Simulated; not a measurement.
**Molecular dynamics of H2OSi**

Input file:

```yaml
crystal:
  periodic: [false, false, false]
  atoms:
    - { symbol: O, position_ang: [0.066485, -0.77198, 0.22213] }
    - { symbol: Si, position_ang: [0.233136, 0.869388, -0.062967] }
    - { symbol: H, position_ang: [0.744311, -1.125764, 0.810751] }
    - { symbol: H, position_ang: [-0.988533, 0.968157, -0.990213] }
magnetization:
  spin_polarized: true
basis:
  gaussian: { orbitals: def2-SVP }
hamiltonian:
  xc: pbe0
  dispersion: d4
md:
  timestep: 0.5
  n_steps: 166
  ensemble: nve
  temperature: 500.0
  initial_velocities: maxwell_boltzmann
  seed: 286862
  masses: [{ species: H, mass: 3.016 }]
```

Command:

```bash
$ dft run input.yaml --threads 1 --pin off --max-ram 2048MiB --backend cpu --events-out ev --progress --plain --runs-dir out
```

It starts from a relaxed structure.

Output, in part (one step line in 3, the closing report, with atoms numbered from 0):

```
md step     0: t =     0.00 fs  T =   500.0 K  F+E_penalty+E_count = -9946.90108133 eV  E_kin = 0.129260 eV  conserved = -9946.77182133 eV  (34 SCF iters)
md step     3: t =     1.50 fs  T =   390.2 K  F+E_penalty+E_count = -9946.87241205 eV  E_kin = 0.100872 eV  conserved = -9946.77154019 eV  (26 SCF iters)
md step     6: t =     3.00 fs  T =   219.1 K  F+E_penalty+E_count = -9946.82761557 eV  E_kin = 0.056652 eV  conserved = -9946.77096331 eV  (25 SCF iters)
md step     9: t =     4.50 fs  T =   242.5 K  F+E_penalty+E_count = -9946.83395830 eV  E_kin = 0.062700 eV  conserved = -9946.77125811 eV  (26 SCF iters)
md step    12: t =     6.00 fs  T =   336.5 K  F+E_penalty+E_count = -9946.85871456 eV  E_kin = 0.086982 eV  conserved = -9946.77173256 eV  (25 SCF iters)
md step    15: t =     7.50 fs  T =   272.4 K  F+E_penalty+E_count = -9946.84196637 eV  E_kin = 0.070422 eV  conserved = -9946.77154421 eV  (26 SCF iters)
md step    18: t =     9.00 fs  T =   115.0 K  F+E_penalty+E_count = -9946.80087521 eV  E_kin = 0.029723 eV  conserved = -9946.77115206 eV  (26 SCF iters)
md step    21: t =    10.50 fs  T =    53.7 K  F+E_penalty+E_count = -9946.78490224 eV  E_kin = 0.013879 eV  conserved = -9946.77102348 eV  (22 SCF iters)
md step    24: t =    12.00 fs  T =   155.1 K  F+E_penalty+E_count = -9946.81135113 eV  E_kin = 0.040091 eV  conserved = -9946.77125974 eV  (27 SCF iters)
md step    27: t =    13.50 fs  T =   297.5 K  F+E_penalty+E_count = -9946.84858920 eV  E_kin = 0.076912 eV  conserved = -9946.77167719 eV  (26 SCF iters)
md step    30: t =    15.00 fs  T =   285.6 K  F+E_penalty+E_count = -9946.84555380 eV  E_kin = 0.073838 eV  conserved = -9946.77171589 eV  (26 SCF iters)
md step    33: t =    16.50 fs  T =   130.4 K  F+E_penalty+E_count = -9946.80482066 eV  E_kin = 0.033703 eV  conserved = -9946.77111735 eV  (26 SCF iters)
md step    36: t =    18.00 fs  T =   110.3 K  F+E_penalty+E_count = -9946.79951783 eV  E_kin = 0.028510 eV  conserved = -9946.77100825 eV  (25 SCF iters)
md step    39: t =    19.50 fs  T =   273.5 K  F+E_penalty+E_count = -9946.84232411 eV  E_kin = 0.070717 eV  conserved = -9946.77160721 eV  (26 SCF iters)
md step    42: t =    21.00 fs  T =   350.8 K  F+E_penalty+E_count = -9946.86239749 eV  E_kin = 0.090698 eV  conserved = -9946.77169980 eV  (27 SCF iters)
md step    45: t =    22.50 fs  T =   271.3 K  F+E_penalty+E_count = -9946.84145357 eV  E_kin = 0.070130 eV  conserved = -9946.77132321 eV  (27 SCF iters)
md step    48: t =    24.00 fs  T =   204.2 K  F+E_penalty+E_count = -9946.82387414 eV  E_kin = 0.052802 eV  conserved = -9946.77107257 eV  (24 SCF iters)
md step    51: t =    25.50 fs  T =   276.8 K  F+E_penalty+E_count = -9946.84274338 eV  E_kin = 0.071565 eV  conserved = -9946.77117818 eV  (25 SCF iters)
md step    54: t =    27.00 fs  T =   433.5 K  F+E_penalty+E_count = -9946.88362494 eV  E_kin = 0.112056 eV  conserved = -9946.77156879 eV  (36 SCF iters)
md step    57: t =    28.50 fs  T =   480.6 K  F+E_penalty+E_count = -9946.89605973 eV  E_kin = 0.124234 eV  conserved = -9946.77182574 eV  (26 SCF iters)
md step    60: t =    30.00 fs  T =   317.8 K  F+E_penalty+E_count = -9946.85356103 eV  E_kin = 0.082166 eV  conserved = -9946.77139547 eV  (26 SCF iters)
md step    63: t =    31.50 fs  T =   162.7 K  F+E_penalty+E_count = -9946.81298533 eV  E_kin = 0.042069 eV  conserved = -9946.77091627 eV  (24 SCF iters)
md step    66: t =    33.00 fs  T =   225.3 K  F+E_penalty+E_count = -9946.82962558 eV  E_kin = 0.058252 eV  conserved = -9946.77137403 eV  (26 SCF iters)
md step    69: t =    34.50 fs  T =   308.9 K  F+E_penalty+E_count = -9946.85160927 eV  E_kin = 0.079862 eV  conserved = -9946.77174708 eV  (26 SCF iters)
md step    72: t =    36.00 fs  T =   223.1 K  F+E_penalty+E_count = -9946.82914379 eV  E_kin = 0.057682 eV  conserved = -9946.77146189 eV  (26 SCF iters)
md step    75: t =    37.50 fs  T =    82.2 K  F+E_penalty+E_count = -9946.79233989 eV  E_kin = 0.021246 eV  conserved = -9946.77109438 eV  (25 SCF iters)
md step    78: t =    39.00 fs  T =    67.1 K  F+E_penalty+E_count = -9946.78838303 eV  E_kin = 0.017335 eV  conserved = -9946.77104838 eV  (23 SCF iters)
md step    81: t =    40.50 fs  T =   201.3 K  F+E_penalty+E_count = -9946.82341122 eV  E_kin = 0.052044 eV  conserved = -9946.77136704 eV  (26 SCF iters)
md step    84: t =    42.00 fs  T =   323.5 K  F+E_penalty+E_count = -9946.85540546 eV  E_kin = 0.083640 eV  conserved = -9946.77176559 eV  (26 SCF iters)
md step    87: t =    43.50 fs  T =   256.6 K  F+E_penalty+E_count = -9946.83793090 eV  E_kin = 0.066323 eV  conserved = -9946.77160753 eV  (26 SCF iters)
md step    90: t =    45.00 fs  T =   102.6 K  F+E_penalty+E_count = -9946.79750873 eV  E_kin = 0.026533 eV  conserved = -9946.77097565 eV  (24 SCF iters)
md step    93: t =    46.50 fs  T =   145.2 K  F+E_penalty+E_count = -9946.80869679 eV  E_kin = 0.037548 eV  conserved = -9946.77114830 eV  (24 SCF iters)
md step    96: t =    48.00 fs  T =   312.4 K  F+E_penalty+E_count = -9946.85247206 eV  E_kin = 0.080756 eV  conserved = -9946.77171580 eV  (26 SCF iters)
md step    99: t =    49.50 fs  T =   338.2 K  F+E_penalty+E_count = -9946.85904386 eV  E_kin = 0.087428 eV  conserved = -9946.77161606 eV  (26 SCF iters)
md step   102: t =    51.00 fs  T =   241.0 K  F+E_penalty+E_count = -9946.83351407 eV  E_kin = 0.062294 eV  conserved = -9946.77122022 eV  (26 SCF iters)
md step   105: t =    52.50 fs  T =   207.4 K  F+E_penalty+E_count = -9946.82468833 eV  E_kin = 0.053626 eV  conserved = -9946.77106232 eV  (24 SCF iters)
md step   108: t =    54.00 fs  T =   318.9 K  F+E_penalty+E_count = -9946.85372428 eV  E_kin = 0.082452 eV  conserved = -9946.77127241 eV  (26 SCF iters)
md step   111: t =    55.50 fs  T =   466.6 K  F+E_penalty+E_count = -9946.89230540 eV  E_kin = 0.120618 eV  conserved = -9946.77168698 eV  (36 SCF iters)
md step   114: t =    57.00 fs  T =   451.8 K  F+E_penalty+E_count = -9946.88857270 eV  E_kin = 0.116795 eV  conserved = -9946.77177734 eV  (26 SCF iters)
md step   117: t =    58.50 fs  T =   257.8 K  F+E_penalty+E_count = -9946.83785107 eV  E_kin = 0.066653 eV  conserved = -9946.77119765 eV  (26 SCF iters)
md step   120: t =    60.00 fs  T =   158.3 K  F+E_penalty+E_count = -9946.81188601 eV  E_kin = 0.040915 eV  conserved = -9946.77097069 eV  (24 SCF iters)
md step   123: t =    61.50 fs  T =   253.7 K  F+E_penalty+E_count = -9946.83712599 eV  E_kin = 0.065590 eV  conserved = -9946.77153633 eV  (26 SCF iters)
md step   126: t =    63.00 fs  T =   294.1 K  F+E_penalty+E_count = -9946.84773358 eV  E_kin = 0.076033 eV  conserved = -9946.77170010 eV  (26 SCF iters)
md step   129: t =    64.50 fs  T =   178.1 K  F+E_penalty+E_count = -9946.81738827 eV  E_kin = 0.046046 eV  conserved = -9946.77134239 eV  (27 SCF iters)
md step   132: t =    66.00 fs  T =    63.3 K  F+E_penalty+E_count = -9946.78741201 eV  E_kin = 0.016359 eV  conserved = -9946.77105327 eV  (25 SCF iters)
md step   135: t =    67.50 fs  T =    95.4 K  F+E_penalty+E_count = -9946.79576031 eV  E_kin = 0.024654 eV  conserved = -9946.77110657 eV  (25 SCF iters)
md step   138: t =    69.00 fs  T =   246.5 K  F+E_penalty+E_count = -9946.83520195 eV  E_kin = 0.063731 eV  conserved = -9946.77147140 eV  (27 SCF iters)
md step   141: t =    70.50 fs  T =   335.1 K  F+E_penalty+E_count = -9946.85841778 eV  E_kin = 0.086631 eV  conserved = -9946.77178669 eV  (25 SCF iters)
md step   144: t =    72.00 fs  T =   230.6 K  F+E_penalty+E_count = -9946.83108596 eV  E_kin = 0.059623 eV  conserved = -9946.77146317 eV  (26 SCF iters)
md step   147: t =    73.50 fs  T =   106.3 K  F+E_penalty+E_count = -9946.79841351 eV  E_kin = 0.027494 eV  conserved = -9946.77092000 eV  (25 SCF iters)
md step   150: t =    75.00 fs  T =   201.9 K  F+E_penalty+E_count = -9946.82348763 eV  E_kin = 0.052207 eV  conserved = -9946.77128113 eV  (26 SCF iters)
md step   153: t =    76.50 fs  T =   362.6 K  F+E_penalty+E_count = -9946.86549651 eV  E_kin = 0.093748 eV  conserved = -9946.77174865 eV  (26 SCF iters)
md step   156: t =    78.00 fs  T =   359.1 K  F+E_penalty+E_count = -9946.86439933 eV  E_kin = 0.092847 eV  conserved = -9946.77155260 eV  (26 SCF iters)
md step   159: t =    79.50 fs  T =   259.8 K  F+E_penalty+E_count = -9946.83834244 eV  E_kin = 0.067156 eV  conserved = -9946.77118687 eV  (26 SCF iters)
md step   162: t =    81.00 fs  T =   241.7 K  F+E_penalty+E_count = -9946.83357990 eV  E_kin = 0.062488 eV  conserved = -9946.77109201 eV  (24 SCF iters)
md step   165: t =    82.50 fs  T =   353.7 K  F+E_penalty+E_count = -9946.86278422 eV  E_kin = 0.091438 eV  conserved = -9946.77134656 eV  (26 SCF iters)
md step   166: t =    83.00 fs  T =   401.0 K  F+E_penalty+E_count = -9946.87514989 eV  E_kin = 0.103666 eV  conserved = -9946.77148430 eV  (36 SCF iters)
Total energy: -9946.87516936 eV, -365.5409202397 hartree
Atom 0 at     0.067666    -0.769579     0.220215 Å, force     0.891420    -0.672528     0.879046 eV/Å
Atom 1 at     0.232618     0.869298    -0.064697 Å, force     0.038346     0.073513     0.021639 eV/Å
Atom 2 at     0.750220    -1.153350     0.834821 Å, force    -0.975659     0.654429    -0.932083 eV/Å
Atom 3 at    -0.995885     0.983847    -0.988013 Å, force     0.045894    -0.055414     0.031398 eV/Å
Dipole moment:     0.188340    -0.117294     0.172647 e Å
```

The run went to its last step. The conserved energy stayed within 0.23 meV per atom of its start (net change 0.084 meV per atom), so the integration is sound. The temperature averaged 0.51 of the 500 K drawn at the start: a run that starts near a minimum puts about half its kinetic energy into the potential. A run of 0.083 ps of so small a system gives no equilibrium averages.

The same pairs are bonded in the first frame and the last. Pairs count as bonded within 1.25 times the sum of covalent radii (0.12 Å more for H–H).

Last frame:

```xyz
4
Properties=species:S:1:pos:R:3
O 0.068 -0.770 0.220
Si 0.233 0.869 -0.065
H 0.750 -1.153 0.835
H -0.996 0.984 -0.988
```

Run time: 85 s on 1 CPU thread of a shared host.
